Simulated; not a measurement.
`CC(=O)C#N` + H₂ → `N#CC=O` + CH₄ at 700 K and 1 bar (hydrogenolysis of a C–C bond).

Calculated with an electronic-structure code (gas phase, PBE0-D4/def2-TZVP geometries, no zero-point term in ΔE). CCSD(T)/CBS is the MP2 limit (def2-TZVPP, def2-QZVPP) plus CCSD(T) − MP2 in def2-TZVPP, frozen cores. This one scheme is used for every species.

```
    species  CCSD(T)/CBS energy (Eh)  H − E (kJ/mol)  S (J/(mol·K))
`CC(=O)C#N`               -245.79789           201.8          391.5
         H₂                 -1.17544            46.8          155.3
   `N#CC=O`               -206.52215           110.3          327.2
        CH₄                -40.46206           145.9          224.0
```

H − E and S are ideal-gas, rigid-rotor, harmonic terms from PBE0-D4/def2-TZVP. For small species the MP2-based limit differs from directly extrapolated CCSD(T) by up to some mEh (0.8 for H₂); such offsets cancel only in part. 1 Eh = 2625.50 kJ/mol, R = 8.31446 J/(mol·K).

Problem. By hand: ΔE, ΔH, ΔS and ΔG.

Solution. ΔE = (-206.52215) + (-40.46206) − (-245.79789) − (-1.17544) = -0.01088 Eh = -28.6 kJ/mol. Δ(H − E) = 110.3 + 145.9 − 201.8 − 46.8 = 7.6, so ΔH = -21.0 kJ/mol. ΔS = 327.2 + 224.0 − 391.5 − 155.3 = 4.4 J/(mol·K). ΔG = -21.0 − 700 × (4.4)/1000 = -24.1 kJ/mol.

Problem. By hand: the equilibrium constant, and the temperature at which ΔG would vanish if ΔH and ΔS stayed fixed.

Solution. log₁₀ K = −ΔG/(RT ln 10) = 1.8. ΔH and −TΔS have one sign here, so there is no such temperature.

The number of gas molecules stays the same, so ΔS is small and ΔH decides. A doubt of 5 kJ/mol in ΔE shifts log₁₀ K by 0.4 here. These are equilibria of isolated gas molecules and say nothing of rates. Largest T1 diagnostic: 0.016 (customary marks: 0.02 for closed shells, 0.045 for open ones).

ΔS is within the doubt of such terms, so its sign, and with it that verdict, could turn.

Wall-clock times of runs on species here (2 to 8 atoms): PBE0-D4/def2-TZVPP single point (4 runs), 0.05 to 2.1 s each on 2 threads; PBE0-D4/def2-TZVP vibrational analysis (4 runs), 0.15 to 73 s each on 2 threads, plus one NVIDIA H100 GPU for one of the runs. They ran on AMD EPYC 7R13 or Arm Neoverse V2 (where recorded). Some hosts and some GPUs were shared with other jobs. The program was a development build.
